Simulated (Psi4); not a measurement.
# CCSD/cc-pVDZ run of CH7AlSi (SMILES [CH3][AlH][SiH3])

What is the vertical singlet–triplet gap of CH7AlSi at CCSD/cc-pVDZ? The job is set up through a QCSchema input.

Program for the calculation: Psi4 1.11.

2 further runs of the same task are left out: 2 set aside as unsound or not needed. Runs told in other sessions of the task aren't counted.

## 1. Starting point

CH7AlSi has 10 atoms, charge 0, and is taken as a singlet. As SMILES, `[CH3][AlH][SiH3]`. Geometry: relaxed at PBE0-D4/def2-TZVP.

Bond lengths: C1–Al2 1.953 Å, Al2–Si3 2.461 Å, C1–H4 1.096 Å, C1–H5 1.092 Å, C1–H6 1.096 Å, Al2–H7 1.593 Å, Si3–H8 1.494 Å, Si3–H9 1.494 Å, Si3–H10 1.490 Å. Some angles: C1–Al2–Si3 120.6°, C1–Al2–H7 118.9°, Si3–Al2–H7 120.4°, Al2–C1–H4 110.5°, Al2–C1–H5 113.7°, Al2–C1–H6 110.2°, Al2–Si3–H8 110.9°, Al2–Si3–H9 110.7°, Al2–Si3–H10 114.1°, H4–C1–H5 108.0°.

## 2. The energy at CCSD/cc-pVDZ

The input, ch7alsi.json:

```json
{
 "schema_name": "qcschema_input",
 "schema_version": 1,
 "molecule": {
  "schema_name": "qcschema_molecule",
  "schema_version": 2,
  "symbols": ["C", "Al", "Si", "H", "H", "H", "H", "H", "H", "H"],
  "geometry": [-2.6992848, 1.82774311, -1.49741898, 0.77308696, 0.58487024, -1.36230356, 2.19529484, -2.09249374, 2.1644923, -3.60786512, 1.24589643, -3.26450188, -3.87507239, 1.17937807, 0.06916398, -2.71742617, 3.898505, -1.49363953, 2.67755295, 1.34019377, -3.56723601, 0.63286928, -4.43632105, 2.34515012, 1.89010407, -0.74644182, 4.62699442, 4.88796559, -2.89808398, 1.98496832],
  "molecular_charge": 0,
  "molecular_multiplicity": 1,
  "fix_symmetry": "c1"
 },
 "driver": "energy",
 "model": {
  "method": "ccsd",
  "basis": "cc-pVDZ"
 },
 "keywords": {
  "puream": true,
  "e_convergence": 1e-09,
  "d_convergence": 1e-08,
  "scf_type": "pk",
  "num_frozen_docc": 11
 }
}
```

Launch:

```
psi4 --qcschema ch7alsi.json -n 1 --memory 2200MB
```

stdout:

```text
[...]
  Running in c1 symmetry.
[...]
  Nuclear repulsion =  127.815678262455876
[...]
  Multiplicity = 1
[...]
  Nalpha       = 20
  Nbeta        = 20
[...]
    Number of basis functions: 85
[...]
   @RHF iter   1:  -572.68185524592468   -8.83111e-01   4.29232e-03 DIIS/ADIIS
[...]
   @RHF iter  10:  -572.77815666778577   -6.93490e-12   4.36136e-09 DIIS
[...]
    Orbital Energies [Eh]
    ---------------------
    Doubly Occupied:
       1A    -68.760306     2A    -58.470899     3A    -11.203274
       4A     -6.111538     5A     -4.888509     6A     -4.217413
       7A     -4.217339     8A     -4.216917     9A     -3.203333
      10A     -3.200453    11A     -3.200308    12A     -0.924208
      13A     -0.708521    14A     -0.548059    15A     -0.541298
      16A     -0.530095    17A     -0.470439    18A     -0.469287
      19A     -0.412685    20A     -0.361054
[...]
  @RHF Final Energy:  -572.77815666778577
   => Energetics <=
    Nuclear Repulsion Energy =            127.8156782624558758
    One-Electron Energy =               -1047.8757980020347986
    Two-Electron Energy =                 347.2819630717931432
    Total Energy =                       -572.7781566677857654
[...]
 Multipole Moments:
 ------------------------------------------------------------------------------------
     Multipole            Electronic (a.u.)      Nuclear  (a.u.)        Total (a.u.)
 ------------------------------------------------------------------------------------
 L = 1.  Multiply by 2.5417464519 to convert [e a0] to [Debye]
 Dipole X            :          2.1199355           -2.4225707           -0.3026352
 Dipole Y            :         -0.1160100            0.3413707            0.2253607
 Dipole Z            :         -0.9819976            0.7769082           -0.2050894
 Magnitude           :                                                    0.4294615
[...]
      * MP2 total energy                      = -573.097085162358553
[...]
      * CCSD total energy                     = -573.154808966707492
[...]
```

The result, in JSON:

```text
{
 "driver": "energy",
 "model": {
  "method": "ccsd",
  "basis": "cc-pVDZ"
 },
 "success": true,
 "return_result": -573.1548089667075,
 "properties": {
  "calcinfo_nbasis": 85,
  "calcinfo_nmo": 85,
  "calcinfo_nalpha": 20,
  "calcinfo_nbeta": 20,
  "calcinfo_natom": 10,
  "nuclear_repulsion_energy": 127.81567826245588,
  "return_energy": -573.1548089667075,
  "scf_one_electron_energy": -1047.8757980020348,
  "scf_two_electron_energy": 347.28196307179314,
  "scf_dipole_moment": [-0.3026351793595885, 0.22536070265311636, -0.20508938063096127],
  "scf_total_energy": -572.7781566677858,
  "scf_iterations": 10,
  "mp2_same_spin_correlation_energy": -0.05551278554971789,
  "mp2_opposite_spin_correlation_energy": -0.2634157090231016,
  "mp2_singles_energy": -2.1941936713182467e-28,
  "mp2_doubles_energy": -0.31892849457281947,
  "mp2_correlation_energy": -0.31892849457281947,
  "mp2_total_energy": -573.0970851623586,
  "ccsd_same_spin_correlation_energy": -0.05578239612666219,
  "ccsd_opposite_spin_correlation_energy": -0.3208699027950088,
  "ccsd_singles_energy": 0.0,
  "ccsd_doubles_energy": -0.376652298921671,
  "ccsd_correlation_energy": -0.37665229892167096,
  "ccsd_total_energy": -573.1548089667075,
  "ccsd_iterations": 16
 }
}
```

It took 17 s on 1 thread of Intel Xeon 6975P-C (Granite Rapids), shared host; peak memory 0.54 GiB.

## 3. The triplet at the same level

Edit ch7alsi.json of step 2 so:

```diff
@@ -9,3 +9,3 @@
   "molecular_charge": 0,
-  "molecular_multiplicity": 1,
+  "molecular_multiplicity": 3,
   "fix_symmetry": "c1"
@@ -18,2 +18,3 @@
  "keywords": {
+  "reference": "uhf",
   "puream": true,
@@ -22,3 +23,4 @@
   "scf_type": "pk",
-  "num_frozen_docc": 11
+  "num_frozen_docc": 11,
+  "maxiter": 100
  }
```

Launch:

```
psi4 --qcschema ch7alsi.json -n 1 --memory 2200MB
```

stdout:

```text
[...]
  Running in c1 symmetry.
[...]
  Nuclear repulsion =  127.815678262455876
[...]
  Multiplicity = 3
[...]
  Nalpha       = 21
  Nbeta        = 19
[...]
    Number of basis functions: 85
[...]
   @UHF iter   1:  -572.52303264820137   -7.24289e-01   4.43531e-03 DIIS/ADIIS
[...]
   @UHF iter  16:  -572.64254856463708   -9.54969e-12   7.78697e-09 DIIS
[...]
   @S^2 Observed:                2.007454998E+00
[...]
    Orbital Energies [Eh]
    ---------------------
    Alpha Occupied:
       1A    -68.847023     2A    -58.462014     3A    -11.205675
       4A     -6.194322     5A     -4.882718     6A     -4.306650
       7A     -4.297822     8A     -4.297254     9A     -3.200232
      10A     -3.199171    11A     -3.192703    12A     -0.921531
      13A     -0.785954    14A     -0.572472    15A     -0.545081
      16A     -0.539823    17A     -0.525465    18A     -0.522462
      19A     -0.436364    20A     -0.406903    21A     -0.211209
    Alpha Virtual:
      22A      0.094587    23A      0.103976    24A      0.138793
      25A      0.163247    26A      0.172330    27A      0.214044
[...]
  @UHF Final Energy:  -572.64254856463708
   => Energetics <=
    Nuclear Repulsion Energy =            127.8156782624558758
    One-Electron Energy =               -1046.7476728904769061
    Two-Electron Energy =                 346.2894460633839913
    Total Energy =                       -572.6425485646370817
  UHF NO Occupations:
  HONO-2 :   19  A 1.9979880
  HONO-1 :   20  A 1.0000000
  HONO-0 :   21  A 1.0000000
  LUNO+0 :   22  A 0.0020120
  LUNO+1 :   23  A 0.0009113
[...]
 Multipole Moments:
 ------------------------------------------------------------------------------------
     Multipole            Electronic (a.u.)      Nuclear  (a.u.)        Total (a.u.)
 ------------------------------------------------------------------------------------
 L = 1.  Multiply by 2.5417464519 to convert [e a0] to [Debye]
 Dipole X            :          2.4060897           -2.4225707           -0.0164809
 Dipole Y            :         -0.8246004            0.3413707           -0.4832298
 Dipole Z            :          0.0149905            0.7769082            0.7918987
 Magnitude           :                                                    0.9278396
[...]
      * MP2 total energy                      = -572.951717900770632
[...]
      * CCSD total energy                     = -573.011264040050833
[...]
```

The result, in JSON:

```text
{
 "driver": "energy",
 "model": {
  "method": "ccsd",
  "basis": "cc-pVDZ"
 },
 "success": true,
 "return_result": -573.0112640400508,
 "properties": {
  "calcinfo_nbasis": 85,
  "calcinfo_nmo": 85,
  "calcinfo_nalpha": 21,
  "calcinfo_nbeta": 19,
  "calcinfo_natom": 10,
  "nuclear_repulsion_energy": 127.81567826245588,
  "return_energy": -573.0112640400508,
  "scf_one_electron_energy": -1046.747672890477,
  "scf_two_electron_energy": 346.289446063384,
  "scf_dipole_moment": [-0.016480938435865955, -0.4832297684737775, 0.7918987400211297],
  "scf_total_energy": -572.6425485646371,
  "scf_iterations": 16,
  "mp2_same_spin_correlation_energy": -0.05713778236062369,
  "mp2_opposite_spin_correlation_energy": -0.2520315537734226,
  "mp2_singles_energy": -2.2229444640636078e-28,
  "mp2_doubles_energy": -0.3091693361340463,
  "mp2_correlation_energy": -0.3091693361340463,
  "mp2_total_energy": -572.9517179007706,
  "ccsd_same_spin_correlation_energy": -0.05826893366994723,
  "ccsd_opposite_spin_correlation_energy": -0.3104465417442162,
  "ccsd_singles_energy": -3.4558855155919946e-17,
  "ccsd_doubles_energy": -0.36871547541416344,
  "ccsd_correlation_energy": -0.3687154754141635,
  "ccsd_total_energy": -573.0112640400508,
  "ccsd_iterations": 24
 }
}
```

It took 38 s on 1 thread of Intel Xeon 6975P-C (Granite Rapids), shared host; peak memory 0.58 GiB.

## 4. What came out

Level: CCSD/cc-pVDZ, 11 core orbitals frozen.

| quantity | value |
| --- | --- |
| singlet: total energy | -573.15481 Eh |
| singlet: HOMO energy (Hartree–Fock orbitals) | -9.82 eV |
| singlet: LUMO energy (Hartree–Fock orbitals) | 1.05 eV |
| singlet: HOMO–LUMO gap (Hartree–Fock orbitals) | 10.88 eV |
| singlet: correlation energy (11 core orbitals frozen) | -376.7 mEh |
| singlet: T1 diagnostic | 0.011 |
| triplet: total energy | -573.01126 Eh |
| triplet: HOMO energy (Hartree–Fock orbitals) (highest over α and β) | -5.75 eV |
| triplet: LUMO energy (Hartree–Fock orbitals) (lowest over α and β) | -1.79 eV |
| triplet: correlation energy (11 core orbitals frozen) | -368.7 mEh |
| triplet: ⟨S²⟩ of the reference determinant | 2.007 |
| triplet: T1 diagnostic | 0.031 |
| vertical energy of the triplet above the singlet | 3.906 eV |

In words: At this shape the triplet lies 3.91 eV (90 kcal/mol) above the singlet.
